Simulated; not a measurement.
Program: an electronic-structure code.

Input file:

```yaml
crystal:
  periodic: [false, false, false]
  atoms:
    - { symbol: "N", position_ang: [-0.241146, 1.177469, -0.39514] }
    - { symbol: C, position_ang: [0.221897, 0.162353, 0.436351] }
    - { symbol: C, position_ang: [0.347102, -1.11547, 0.084157] }
    - { symbol: F, position_ang: [-0.072529, -1.531254, -1.134689] }
    - { symbol: H, position_ang: [-0.704393, 0.82153, -1.221838] }
    - { symbol: H, position_ang: [-0.822249, 1.859141, 0.074647] }
    - { symbol: H, position_ang: [0.572863, 0.46905, 1.417089] }
    - { symbol: H, position_ang: [0.790555, -1.899919, 0.683624] }
magnetization:
  spin_polarized: true
  initial_magnetization: 1
basis:
  gaussian: { orbitals: "6-31G*" }
hamiltonian:
  xc: pbe0
  dispersion: d4
neb:
  order_check: false
  images: 1
  f_tol: 0.05
  max_iterations: 8
  climbing: true
  final_atoms:
    - { symbol: "N", position_ang: [-0.14958066, 1.0005843, 0.03572938] }
    - { symbol: C, position_ang: [0.1152124, -0.19977843, 0.96595375] }
    - { symbol: C, position_ang: [0.22754953, -1.25730471, 0.1627885] }
    - { symbol: F, position_ang: [0.11754467, -1.21997692, -1.22942668] }
    - { symbol: H, position_ang: [-0.19267897, 0.75387619, -0.96448082] }
    - { symbol: H, position_ang: [-1.02634081, 1.44324972, 0.30804335] }
    - { symbol: H, position_ang: [0.58304275, 1.695388, 0.17537405] }
    - { symbol: H, position_ang: [0.41735109, -2.27313815, 0.49021947] }
  initial_path:
    images:
      - { positions_ang: [[-0.241146, 1.177469, -0.39514], [0.221897, 0.162353, 0.436351], [0.347102, -1.11547, 0.084157], [-0.072529, -1.531254, -1.134689], [-0.704393, 0.82153, -1.221838], [-0.822249, 1.859141, 0.074647], [0.572863, 0.46905, 1.417089], [0.790555, -1.899919, 0.683624]] }
      - { positions_ang: [[-0.19108311, 1.05506595, -0.1670857], [0.09689809, -0.0137505, 0.54448054], [0.24240032, -1.24366478, 0.06162747], [0.17950066, -1.53625321, -1.21048985], [-0.57502477, 0.86787174, -1.13200488], [-0.85298345, 1.76041112, 0.31144939], [0.60845346, 1.15640146, 0.87832382], [0.5839388, -2.10318177, 0.6579002]] }
      - { positions_ang: [[-0.14958066, 1.0005843, 0.03572938], [0.1152124, -0.19977843, 0.96595375], [0.22754953, -1.25730471, 0.1627885], [0.11754467, -1.21997692, -1.22942668], [-0.19267897, 0.75387619, -0.96448082], [-1.02634081, 1.44324972, 0.30804335], [0.58304275, 1.695388, 0.17537405], [0.41735109, -2.27313815, 0.49021947]] }
```

Launched with:

```bash
$ dft run input.yaml --threads 1 --pin off --max-ram 2048MiB --backend cpu --events-out ev --progress --plain --runs-dir out
```

Question: Does this input run?

Answer: The input was rejected before any iteration.

```
Error: a molecule whose nuclei and cores have a total charge of 32 cannot have a net charge of 0 together with 1 unpaired electrons
```

Run time: the PBE0-D4/6-31G* path search behind this (8 atoms in its input) lasted 0.04 s of wall time on one thread of Intel Xeon Platinum 8259CL (Skylake/Cascade Lake), with a peak memory of 0.05 GiB. The host was shared, so the time is rough. The program was a development build.
